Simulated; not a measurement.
## A basis-limit estimate, worked out

An elementary step of CHCl2F, closed shell (CCl₂ + HF → CHCl₂F ([F][CH]([Cl])[Cl]); bonds formed: C1–H4, C1–F5; bonds broken: H4–F5). “Start” is the structure reached by relaxing down from the saddle towards the reactants; PBE0-D4/def2-TZVP structures. The saddle:

```json
{"atom": "C1", "x (Å)": "0.0578", "y (Å)": "-0.3450", "z (Å)": "-0.2735"}
{"atom": "Cl2", "x (Å)": "1.6824", "y (Å)": "-0.1084", "z (Å)": "-0.5717"}
{"atom": "Cl3", "x (Å)": "-0.3163", "y (Å)": "-1.5474", "z (Å)": "0.8212"}
{"atom": "H4", "x (Å)": "-0.7076", "y (Å)": "0.5653", "z (Å)": "-0.4321"}
{"atom": "F5", "x (Å)": "-0.7163", "y (Å)": "1.4353", "z (Å)": "0.4560"}
```

Program: an electronic-structure code. Basis: def2-TZVPP and def2-QZVPP. Cores are frozen in the correlated methods.

Energies in eV:

| quantity | saddle | start |
| --- | --- | --- |
| Hartree–Fock, triple zeta (X = 3) | -28757.37399 | -28758.77771 |
| Hartree–Fock, quadruple zeta (X = 4) | -28758.24705 | -28759.64675 |
| MP2 correlation, X = 3 | -22.21638 | -21.60148 |
| MP2 correlation, X = 4 | -24.27188 | -23.64114 |
| CCSD(T) correlation, X = 3 | -24.12672 | -23.59043 |

Work out the barrier at the basis limit: extrapolate Hartree–Fock as E(X) = E∞ + A exp(−7.88 √X) and the MP2 correlation as E(X) = E∞ + B X^−2.97 (the exponents that Neese and Valeev fitted for def2-TZVPP and QZVPP), then add CCSD(T) − MP2 in triple zeta.

Each step is linear, so take the differences first (saddle − start): Hartree–Fock 1.40372 (X = 3) and 1.39970 (X = 4); MP2 correlation -0.61490 and -0.63074; CCSD(T) correlation -0.53629.
Two points give E∞ = E(4) + w [E(4) − E(3)], with w = 1/(exp(7.88 (2 − √3)) − 1) = 0.1377 for Hartree–Fock and w = 1/((4/3)^2.97 − 1) = 0.7407 for the correlation.
Hartree–Fock: 1.39970 + 0.1377 × (-0.00402) = 1.3991 eV.
MP2 correlation: -0.63074 + 0.7407 × (-0.01584) = -0.6425 eV.
CCSD(T) − MP2: -0.53629 − (-0.61490) = 0.0786 eV.
Sum: 1.3991 + (-0.6425) + 0.0786 = 0.8352 eV, or 19.26 kcal/mol. Plain CCSD(T) in triple zeta gives 0.8674 eV, so the larger basis shifts the result by -0.0322 eV.

No T1 diagnostic of these runs exceeds 0.027. The T1 diagnostic is large here, which may signal multireference character or strong orbital relaxation, so CCSD(T) is less sure. The restricted Hartree–Fock reference is unstable towards an unrestricted one at one or more of these structures.

Labels in which every atom is bracketed show which atoms are joined, not bond orders.

For scale, one of the runs: CCSD(T)/def2-TZVPP, 160 basis functions, launched by `dft run in.yaml --threads 2 --pin off --events-out ev --progress --plain --max-ram 4352MiB`. The run took 35 s on 2 CPU threads of an Arm Neoverse V1 (shared host), with 1.2 GiB of host memory at its peak.
